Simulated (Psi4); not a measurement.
# UPBE0/cc-pVDZ (density fitting with cc-pvqz-jkfit, sweep point 5) run of AlNH2F (SMILES [NH2][Al][F])

Aim: the vertical doublet–quartet gap of AlNH2F at UPBE0/cc-pVDZ (density fitting with cc-pvqz-jkfit, sweep point 5), from 2 runs. 

The calculation is run with Psi4 1.11.

2 further runs of the same task are left out: 2 set aside as unsound or not needed.

## Step 1: Starting point

AlNH2F: 5 atoms, total charge 0, spin state doublet. As SMILES, `[NH2][Al][F]`. Geometry: relaxed at PBE0-D4/def2-TZVP. This is one conformer, not always the lowest.

Bond lengths: N1–Al2 1.765 Å, Al2–F3 1.658 Å, N1–H4 1.007 Å, N1–H5 1.009 Å. Angles: N1–Al2–F3 117.4°, Al2–N1–H4 124.8°, Al2–N1–H5 124.2°, H4–N1–H5 111.0°.

## Step 2: A single-point energy at UPBE0/cc-pVDZ (density fitting with cc-pvqz-jkfit, sweep point 5)

File calc.in:

```
memory 1600 MB

molecule {
  0 2
  N     -0.384700     0.499000    -0.263800
  Al     0.632000    -0.282800     0.949500
  F      1.228700    -1.786800     0.590000
  H     -0.804300     1.408300    -0.162700
  H     -0.621700     0.088600    -1.154400
  units angstrom
  symmetry c1
}

set globals {
  basis                cc-pVDZ
  reference            uks
  puream               true
  scf_type             df
  dft_radial_points    99
  dft_spherical_points 590
  df_basis_scf         cc-pvqz-jkfit
  maxiter              150
}

e, wfn = energy('pbe0', return_wfn=True)
```

Run with:

```bash
$ psi4 -n 1 calc.in calc.out
```

calc.out:

```text
[...]
  Running in c1 symmetry.
[...]
  Nuclear repulsion =   91.986394529846010
[...]
  Multiplicity = 2
[...]
  Nalpha       = 16
  Nbeta        = 15
[...]
    Number of basis functions: 56
[...]
   @DF-UKS iter   1:  -397.69504517422052   -3.76524e-01   1.55813e-02 ADIIS/DIIS
[...]
   @DF-UKS iter   9:  -398.01675395613120   -3.27831e-08   7.49478e-07 DIIS
[...]
   @S^2 Observed:                7.520770342E-01
[...]
    Orbital Energies [Eh]
    ---------------------
    Alpha Occupied:
       1A    -56.191513     2A    -24.732078     3A    -14.372962
       4A     -4.207513     5A     -2.737992     6A     -2.737517
       7A     -2.734631     8A     -1.162414     9A     -0.856803
      10A     -0.497264    11A     -0.475159    12A     -0.426908
      13A     -0.403850    14A     -0.398938    15A     -0.277528
      16A     -0.224504
    Alpha Virtual:
      17A     -0.018764    18A      0.042395    19A      0.049003
      20A      0.129079    21A      0.137054    22A      0.195530
      23A      0.223989    24A      0.284140    25A      0.290057
[...]
  @DF-UKS Final Energy:  -398.01675395613120
   => Energetics <=
    Nuclear Repulsion Energy =             91.9863945298460095
    One-Electron Energy =                -735.7346948520897740
    Two-Electron Energy =                 273.4319476110799201
    DFT Exchange-Correlation Energy =     -27.7004012449673880
    Empirical Dispersion Energy =           0.0000000000000000
    VV10 Nonlocal Energy =                  0.0000000000000000
    Total Energy =                       -398.0167539561311969
[...]
 Multipole Moments:
 ------------------------------------------------------------------------------------
     Multipole            Electronic (a.u.)      Nuclear  (a.u.)        Total (a.u.)
 ------------------------------------------------------------------------------------
 L = 1.  Multiply by 2.5417464519 to convert [e a0] to [Debye]
 Dipole X            :          2.5958770           -3.0816253           -0.4857483
 Dipole Y            :         -2.5378377            3.3503810            0.8125433
 Dipole Z            :          2.5422984           -2.6717854           -0.1294870
 Magnitude           :                                                    0.9554815
[...]
```

Run time: 14 s. Hardware: 1 thread of Intel Xeon Platinum 8259CL at 2.50GHz (Skylake/Cascade Lake), shared host; peak memory 0.67 GiB.

## Step 3: The quartet at the same level

File calc.dat:

```
memory 1.6 GB

molecule molecule1 {
  0 4
  N     -0.384700     0.499000    -0.263800
  Al     0.632000    -0.282800     0.949500
  F      1.228700    -1.786800     0.590000
  H     -0.804300     1.408300    -0.162700
  H     -0.621700     0.088600    -1.154400
  units angstrom
  symmetry c1
}

set {
  basis                cc-pVDZ
  reference            uks
  puream               true
  scf_type             df
  dft_radial_points    99
  dft_spherical_points 590
  df_basis_scf         cc-pvqz-jkfit
  maxiter              150
}

result, w = energy('pbe0', return_wfn=True)
print_variables()
```

Run with:

```bash
$ psi4 -i calc.dat -o calc.out -n 1
```

calc.out:

```text
[...]
  Running in c1 symmetry.
[...]
  Nuclear repulsion =   91.986394529846010
[...]
  Multiplicity = 4
[...]
  Nalpha       = 17
  Nbeta        = 14
[...]
    Number of basis functions: 56
[...]
   @DF-UKS iter   1:  -397.68396384773104   -3.65443e-01   1.03579e-02 DIIS/ADIIS
[...]
   @DF-UKS iter   9:  -397.82143680380432   -1.99216e-08   3.99571e-07 DIIS
[...]
   @S^2 Observed:                3.753783217E+00
[...]
    Orbital Energies [Eh]
    ---------------------
    Alpha Occupied:
       1A    -56.165175     2A    -24.707150     3A    -14.551624
       4A     -4.186081     5A     -2.717027     6A     -2.715132
       7A     -2.714549     8A     -1.139631     9A     -1.032372
      10A     -0.640869    11A     -0.575780    12A     -0.489749
      13A     -0.429377    14A     -0.384554    15A     -0.380387
      16A     -0.221165    17A     -0.096386
    Alpha Virtual:
      18A     -0.008491    19A      0.034594    20A      0.055387
      21A      0.091077    22A      0.200568    23A      0.215191
      24A      0.275872    25A      0.279247    26A      0.283683
[...]
  @DF-UKS Final Energy:  -397.82143680380432
   => Energetics <=
    Nuclear Repulsion Energy =             91.9863945298460095
    One-Electron Energy =                -734.6922147076886631
    Two-Electron Energy =                 272.5521456078324718
    DFT Exchange-Correlation Energy =     -27.6677622337941749
    Empirical Dispersion Energy =           0.0000000000000000
    VV10 Nonlocal Energy =                  0.0000000000000000
    Total Energy =                       -397.8214368038043176
[...]
 Multipole Moments:
 ------------------------------------------------------------------------------------
     Multipole            Electronic (a.u.)      Nuclear  (a.u.)        Total (a.u.)
 ------------------------------------------------------------------------------------
 L = 1.  Multiply by 2.5417464519 to convert [e a0] to [Debye]
 Dipole X            :          1.4626502           -3.0816253           -1.6189751
 Dipole Y            :         -1.7928697            3.3503810            1.5575113
 Dipole Z            :          1.0603894           -2.6717854           -1.6113961
 Magnitude           :                                                    2.7646915
[...]
```

It took 14 s on 1 thread of Intel Xeon Platinum 8259CL at 2.50GHz (Skylake/Cascade Lake), shared host; peak memory 0.66 GiB.

## Step 4: What came out

At UPBE0/cc-pVDZ (density fitting with cc-pvqz-jkfit, sweep point 5):

```
                                        quantity          value
                           doublet: total energy  -398.01675 Eh
                          doublet: dipole moment         2.43 D
     doublet: HOMO energy (highest over α and β)       -6.11 eV
      doublet: LUMO energy (lowest over α and β)       -2.46 eV
                                   doublet: ⟨S²⟩          0.752
                           quartet: total energy  -397.82144 Eh
                          quartet: dipole moment         7.03 D
     quartet: HOMO energy (highest over α and β)       -2.62 eV
                                   quartet: ⟨S²⟩          3.754
vertical energy of the quartet above the doublet       5.315 eV
```

**Reading.** At this shape the quartet lies 5.31 eV (123 kcal/mol) above the doublet.
